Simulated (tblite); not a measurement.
Species: C3H3FNS (doublet state).
Atom-mapped SMILES: `[N:1]#[C:2][C@@H:3]([F:4])[CH2:5][S:6]` (hydrogens: H7 on C3; H8, H9 on C5)
Bond orders are those of one Lewis drawing.

Computed with GFN2-xTB (tblite), gas phase: L-BFGS steps from a force-field or distance-geometry start until the largest atomic force falls under 0.01 eV/Å.

Step 0: E = -510.1855 eV
```
atom  x, y, z in Å  |  force x, y, z in eV/Å
N1      2.3042   -1.2306    0.6854   -3.664   2.804  -0.906
C2      1.4005   -0.5013    0.4670    3.357  -2.580   1.004
C3      0.3536    0.4775    0.1963    0.016  -0.080  -0.339
F4      0.8547    1.3825   -0.7282    0.003  -0.047   0.052
C5     -0.9185   -0.1396   -0.4165    0.008  -0.161  -0.127
S6     -2.0764   -0.7932    0.8527    0.678   0.316  -0.793
H7      0.1201    1.0690    1.0878    0.024  -0.070   0.186
H8     -1.4019    0.6478   -1.0148   -0.164  -0.096   0.426
H9     -0.6227   -0.9059   -1.1550   -0.258  -0.085   0.499
```

Problem. Estimate the geometry and energy of step 1. (The exact step hangs on the optimiser's Hessian estimate; all steps are aligned on step 0, rigid shifts and turns removed.)

Solution. E = -509.6310 eV, largest force 17.150 eV/Å
```
atom  x, y, z in Å  |  force x, y, z in eV/Å
N1      2.2518   -1.1906    0.6724   11.814  -9.779   2.814
C2      1.4485   -0.5382    0.4813  -12.959  10.819  -3.023
C3      0.3538    0.4763    0.1915    0.625  -0.619   0.065
F4      0.8547    1.3819   -0.7274    0.058  -0.156   0.090
C5     -0.9183   -0.1419   -0.4183    0.221   0.003  -0.015
S6     -2.0668   -0.7887    0.8414    0.509   0.213  -0.594
H7      0.1204    1.0680    1.0905    0.104  -0.219   0.019
H8     -1.4042    0.6464   -1.0087   -0.173  -0.053   0.335
H9     -0.6264   -0.9071   -1.1478   -0.199  -0.209   0.309
```

The energy changes by +0.5545 eV. The first-order estimate −F·Δx gives -0.6143 eV and the mean of the old and new forces, exact on a quadratic surface, +0.7388 eV. The step makes an angle of 0° with the force vector and moves no atom by more than 0.067 Å. The energy falls at the start of this step and ends higher, so the step passed the lowest point of its straight line.

The cost below is that of the whole relaxation. The run took 0.2 s on one thread of an Arm Neoverse V1, no GPU, shared host with 32 logical CPUs at a one-minute load of 26.
